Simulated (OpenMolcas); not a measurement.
# C3H5Cl (allyl chloride): a chain of runs

Wanted: a single-point energy (singlet C3H5Cl, HF/ANO-S-MB), then the energy (singlet C3H5Cl, CASSCF(2,2)/ANO-S-VDZ), then the energy (singlet C3H5Cl, CASPT2(2,2)/ANO-S-VDZ), then a single-point energy (triplet C3H5Cl, CASPT2(2,2)/ANO-S-VDZ) of C3H5Cl. 

The calculation is run with OpenMolcas 26.06.

## (1) The molecule

C3H5Cl: 9 atoms, total charge 0, spin state singlet. As SMILES, `C=CCCl`. The shape is that of a GFN2-xTB optimisation. This is one conformer, not always the lowest.

Bond lengths: C1–C2 1.321 Å, C2–C3 1.487 Å, C3–Cl4 1.801 Å, C1–H5 1.076 Å, C1–H6 1.078 Å, C2–H7 1.081 Å, C3–H8 1.089 Å, C3–H9 1.091 Å. Some angles: C1–C2–C3 123.7°, C2–C3–Cl4 109.6°, C1–C2–H7 121.0°, C3–C2–H7 115.3°, C2–C1–H5 121.8°, C2–C1–H6 121.8°, C2–C3–H8 112.0°, C2–C3–H9 111.8°, Cl4–C3–H8 106.8°, Cl4–C3–H9 105.9°.

## (2) The energy at HF/ANO-S-MB (run 1)

input.xyz reads:

```xyz
9

C     -0.302220     1.308180    -0.456630
C      0.379950     0.180650    -0.372400
C      0.088520    -0.887550     0.619870
Cl    -0.420340    -2.385870    -0.239580
H     -0.065220     2.061350    -1.187710
H     -1.120090     1.527530     0.209810
H      1.192540    -0.030220    -1.053630
H     -0.728120    -0.614430     1.286390
H      0.974970    -1.159640     1.193890
```

step1.inp reads:

```
* C3H5Cl Hartree-Fock
&GATEWAY
COORD=input.xyz
BASIS=ANO-S-MB
GROUP=NoSym
&SEWARD
&SCF
PRORBITALS=1 1
```

The run is started by

```sh
export MOLCAS_MEM=1860
pymolcas step1.inp > step1.log
```

Log:

```text
--- Start Module: gateway ---
[...]
--- Stop Module: gateway /rc=_RC_ALL_IS_WELL_ ---
--- Start Module: seward ---
[...]
      Basis functions           29
--- Stop Module: seward /rc=_RC_ALL_IS_WELL_ ---
[...]
--- Start Module: scf ---
[...]
       Convergence after   9 Iterations
[...]
::    Total SCF energy                               -575.6644957513
[...]
      Total spin, S                                     0.0000000000
[...]
      Total electronic charge=   40.000000
      Total            charge=   -0.000000
[...]
      Dipole Moment (debye):
      Origin of the operator (angstrom)=   -0.1638   -0.9791   -0.1373
                   X=  4.5209E-01               Y=  1.0887E+00               Z=  6.8577E-01           Total=  1.3638E+00
      Quadrupole Moment (debye*angstrom):
[...]
--- Stop Module: scf /rc=_RC_ALL_IS_WELL_ ---
[...]
```

Wall time 2.2 s (1 thread of Arm Neoverse V1, shared host); peak memory 0.37 GiB.

## (3) A single-point energy at CASSCF(2,2)/ANO-S-VDZ (RICD fitting) (run 2)

input.xyz is that of step 2.

step2.input reads:

```
&GATEWAY
  Coord
  input.xyz
  Basis
  ANO-S-MB
  Group
  NoSym

&SEWARD

&RASSCF
  FileOrb
  $CurrDir/step1.ScfOrb
  Spin
  1
  Nactel
  2 0 0
  Inactive
  19
  Ras2
  2
  OrbListing
  Nothing
>>> COPY $Project.RunFile RUNFIL1
>>> COPY $Project.RasOrb INPORB

&GATEWAY
  Coord
  input.xyz
  Basis
  ANO-S-VDZ
  Group
  NoSym
  RICD

&SEWARD
>>> COPY $Project.RunFile RUNFIL2

&EXPBAS

&RASSCF
  FileOrb
  $Project.ExpOrb
  Spin
  1
  Nactel
  2 0 0
  Inactive
  19
  Ras2
  2
  OrbListing
  Nothing
  OrbAppear
  Compact
```

The run is started by

```sh
export MOLCAS_MEM=1860
pymolcas step2.input > step2.log
```

Log:

```text
--- Start Module: gateway ---
[...]
      Basis functions           29
[...]
      Number of active orbitals                  2
[...]
      Spin quantum number                      0.0
[...]
      Active orbitals                            2
[...]
      Number of CSFs                             3
[...]
      Number of root(s) required                 1
[...]
      Convergence after 14 iterations
[...]
      printout of CI-coefficients larger than  0.05 for root  1
      energy=    -575.693700
      conf/sym  11     Coeff  Weight
             1  20   0.97686 0.95426
             3  02  -0.21386 0.04574
      Natural orbitals and occupation numbers for root  1
      sym 1:   1.908528   0.091472
      ************************************************************************************************************************
      *                                                    Final results                                                     *
[...]
::    RASSCF root number  1 Total energy:   -575.69370024
[...]
      Basis functions           50
[...]
      Convergence after 13 iterations
[...]
      Natural orbitals and occupation numbers for root  1
      sym 1:   1.910920   0.089080
      ************************************************************************************************************************
      *                                                    Final results                                                     *
[...]
::    RASSCF root number  1 Total energy:   -575.96557584
[...]
      Total electronic charge=   40.000000
      Total            charge=   -0.000000
[...]
      Dipole Moment (debye):
      Origin of the operator (angstrom)=   -0.1638   -0.9791   -0.1373
                   X=  7.3330E-01               Y=  2.5235E+00               Z=  1.1968E+00           Total=  2.8876E+00
      Quadrupole Moment (debye*angstrom):
[...]
```

Wall time 4.8 s (1 thread of Arm Neoverse V1, shared host); peak memory 0.37 GiB.

Run 3 isn't shown in full; the table further down has it.

## (4) The triplet: the energy at CASPT2(2,2)/ANO-S-VDZ (RICD fitting, ipea shift 0.25 Eh, pt2 variant SS) (run 4)

step4.input reads:

```
&GATEWAY
  Coord
  9
  angstrom
  C       -0.302220       1.308180      -0.456630
  C        0.379950       0.180650      -0.372400
  C        0.088520      -0.887550       0.619870
  Cl      -0.420340      -2.385870      -0.239580
  H       -0.065220       2.061350      -1.187710
  H       -1.120090       1.527530       0.209810
  H        1.192540      -0.030220      -1.053630
  H       -0.728120      -0.614430       1.286390
  H        0.974970      -1.159640       1.193890
  Basis=ANO-S-VDZ
  Group=NoSym
  RICD

&SEWARD

&RASSCF
  FileOrb=$CurrDir/step2.RasOrb
  Spin=3
  Nactel=2 0 0
  Inactive=19
  Ras2=2
  OrbListing=Nothing
  OrbAppear=Compact

&CASPT2
  Imaginary=0.2
```

The run is started by

```sh
export MOLCAS_MEM=1860
pymolcas step4.input > step4.log
```

Log:

```text
--- Start Module: gateway ---
[...]
--- Stop Module: gateway /rc=_RC_ALL_IS_WELL_ ---
[...]
      Basis functions           50
[...]
--- Start Module: rasscf ---
[...]
      Number of active orbitals                  2
[...]
      Spin quantum number                      1.0
[...]
      Active orbitals                            2
[...]
      Number of CSFs                             1
[...]
      Number of root(s) required                 1
[...]
      Convergence after 12 iterations
[...]
      printout of CI-coefficients larger than  0.05 for root  1
      energy=    -575.800152
      conf/sym  11     Coeff  Weight
             1  uu   1.00000 1.00000
      Natural orbitals and occupation numbers for root  1
      sym 1:   1.000000   1.000000
      ************************************************************************************************************************
      *                                                    Final results                                                     *
[...]
::    RASSCF root number  1 Total energy:   -575.80015211
[...]
      Total electronic charge=   40.000000
      Total            charge=   -0.000000
[...]
      Dipole Moment (debye):
      Origin of the operator (angstrom)=   -0.1638   -0.9791   -0.1373
                   X=  9.1441E-01               Y=  2.4355E+00               Z=  1.1676E+00           Total=  2.8515E+00
      Quadrupole Moment (debye*angstrom):
[...]
--- Stop Module: rasscf /rc=_RC_ALL_IS_WELL_ ---
[...]
--- Start Module: caspt2 ---
[...]
      E2 (Variational):          -0.2451361384
      Total energy:            -576.0452882455
[...]
      Reference weight:           0.90762
[...]
::    CASPT2 Root  1     Total energy:   -576.04528825
[...]
--- Stop Module: caspt2 /rc=_RC_ALL_IS_WELL_ ---
[...]
```

It took 2.6 s on 1 thread of Arm Neoverse V1, shared host; peak memory 0.082 GiB.

## (5) All runs side by side

```tsv
run	level	integral approximation	active rule	partner	energy (Eh)	dipole moment (D) of the reference	wall time
1	HF/ANO-S-MB	none	–	base	-575.664496	1.36	2.2 s
2	CASSCF(2,2)/ANO-S-VDZ (RICD fitting)	RICD	frontier window	base	-575.965576	2.89	4.8 s
3	CASPT2(2,2)/ANO-S-VDZ (RICD fitting, ipea shift 0.25 Eh, pt2 variant SS)	RICD	frontier window	base	-576.219937	2.89	2.2 s
4	CASPT2(2,2)/ANO-S-VDZ (RICD fitting, ipea shift 0.25 Eh, pt2 variant SS)	RICD	frontier window	triplet	-576.045288	2.85	2.6 s
```

## (6) Summary of results

| quantity | value |
| --- | --- |
| triplet: total energy | -576.04529 Eh |
| triplet: dipole moment (CASSCF density) | 2.85 D |
| vertical energy of the triplet above the singlet | 4.752 eV |

At this shape the triplet lies 4.75 eV (459 kJ/mol) above the singlet. In run 1 the basis is minimal, so the values are rough. All runs together took 12 s, the longest 4.8 s.
